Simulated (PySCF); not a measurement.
Molecule: Lactonitrile (C[C@H](O)C#N, C₃H₅NO).

Atoms are numbered as in `[CH3:1][C@H:2]([OH:3])[C:4]#[N:5]`. Each H is labelled by its parent atom.

Spin–spin couplings on one PBE0-D3(BJ)/def2-SVP geometry, PySCF 2.14, gas phase, non-relativistic, equivalent pairs averaged (spin–dipole term only in couplings to heteroatoms); isotopes $^{13}$C, $^{1}$H, $^{17}$O, $^{15}$N; functional B3LYP.

Q: How do the couplings (Hz) change with the basis set? Times are CPU seconds on shared hosts with different chips, so compare them loosely. Far from the basis limit: 6-31G-J, pcJ-0, 6-31G*, def2-TZVP, cc-pVTZ.

A: 
| basis set | functions | $^{1}J$(C2,H(C2)) | $^{1}J$(C1,H(C1)) | $^{1}J$(C2,C4) | $^{1}J$(O3,H(O3)) | $^{1}J$(C1,C2) | $^{1}J$(C2,O3) | $^{1}J$(C4,N5) | core-s |
| --- | --- | --- | --- | --- | --- | --- | --- | --- | --- |
| 6-31G-J | 80 | 164.2 | 140.3 | 61.3 | -56.3 | 37.9 | 33.1 | -6.2 | 6.8 |
| pcJ-0 | 80 | 133.7 | 117.1 | 43.6 | -36.1 | 27.7 | 31.9 | 6.1 | 5.9 |
| 6-31G* | 80 | 173.6 | 145.0 | 75.4 | -67.9 | 51.3 | 13.0 | -17.3 | 5.2 |
| pcJ-1 | 185 | 155.8 | 136.3 | 65.1 | -71.6 | 38.7 | 21.7 | -16.8 | 15 |
| def2-TZVP | 185 | 147.3 | 128.8 | 62.1 | -64.5 | 37.4 | 26.0 | -13.2 | 16 |
| cc-pVTZ | 220 | 136.4 | 120.9 | 55.2 | -54.9 | 29.8 | 22.9 | -44.3 | 20 |
| aug-cc-pVTZ-J | 330 | 157.2 | 137.5 | 62.0 | -75.2 | 37.0 | 23.8 | -14.8 | 47 |

The Fermi-contact term samples the wavefunction at the nucleus, which is why sets with added tight s functions (names with J) are made for couplings.

Hardware for the timed runs behind this: one thread of Arm Neoverse V1 (where recorded). Some machines were shared with other jobs.
